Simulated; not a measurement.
Input file:

```yaml
crystal:
  periodic: [false, false, false]
  atoms:
    - {symbol: B, position_ang: [0.000000, 0.000000, 0.999633]}
    - {symbol: Al, position_ang: [0.000000, 0.000000, -3.184367]}
    - {symbol: H, position_ang: [0.000000, 0.000000, 2.184733]}
basis:
  gaussian: {orbitals: "6-31G*", point_charges: [{charge: -0.50, position_ang: [4.188, 0.160, -0.594]}]}
magnetization: {spin_polarized: true, initial_magnetization: 3}
hamiltonian: {xc: {name: r2SCAN}}
correlation: {method: ccsd, electrons: outside_noble_gas, diis_vectors: 1}
output: {forces: true}
```

```sh
$ dft run in.yaml --threads 1 --pin off --events-out ev --progress --plain --max-ram 2393MiB
```

Output:

```
336 factors; integrals over basis functions are off by at most 6.8e-4 eV
mean field evaluation 1: about -7275.0542 eV, gradient 1.5e1 eV
mean field evaluation 2: about -7275.0507 eV, gradient 1.5e1 eV
mean field evaluation 4: about -7279.1060 eV, gradient 9.8e0 eV
mean field evaluation 8: about -7276.2129 eV, gradient 1.3e1 eV
mean field evaluation 16: about -7280.2943 eV, gradient 2.7e-2 eV
mean field evaluation 32: about -7280.3147 eV, gradient 9.1e-4 eV
mean field evaluation 64: about -7280.2576 eV, gradient 1.5e0 eV
mean field evaluation 96: about -7280.3085 eV, gradient 1.3e-1 eV
mean field evaluation 128: about -7280.3147 eV, gradient 1.9e-3 eV
mean field evaluation 160: about -7248.1400 eV, gradient 2.2e1 eV
mean field -7280.31472111 eV, -267.5466312264 hartree, gradient 1.6e-6 eV, S^2 3.756360; 10 other end points of the search recorded, 0 dependent functions left out
6 core orbitals not correlated: weight in the atoms' cores, before any rotation towards them, 1.000 or more for the frozen orbitals, at most 0.000 for the correlated occupied ones
reference -7264.22203404 eV, -266.9552358843 hartree; 5, 2 occupied and 25, 28 virtual orbitals, 336 factors
second order -1.85936635 eV of doubles, -0.16372361 eV of singles
...
cycle 290  -2.74852870 eV  change   -8.3e-6 eV  update   2.9e-4
cycle 291  -2.74853656 eV  change   -7.9e-6 eV  update   2.9e-4
cycle 292  -2.74854597 eV  change   -9.4e-6 eV  update   2.8e-4
cycle 293  -2.74855582 eV  change   -9.9e-6 eV  update   2.8e-4
cycle 294  -2.74856563 eV  change   -9.8e-6 eV  update   2.8e-4
cycle 295  -2.74857435 eV  change   -8.7e-6 eV  update   2.8e-4
cycle 296  -2.74858229 eV  change   -7.9e-6 eV  update   2.8e-4
cycle 297  -2.74859037 eV  change   -8.1e-6 eV  update   2.7e-4
cycle 298  -2.74859987 eV  change   -9.5e-6 eV  update   2.7e-4
cycle 299  -2.74860930 eV  change   -9.4e-6 eV  update   2.7e-4
Error: not converged in 300 cycles: update norm 2.696e-4, energy change -8.917e-6 eV
```

The run gave no result to rely on (not converged).

Ran on 1 thread of Arm Neoverse V1, shared host: 16 s wall, 0.18 GiB peak host memory.
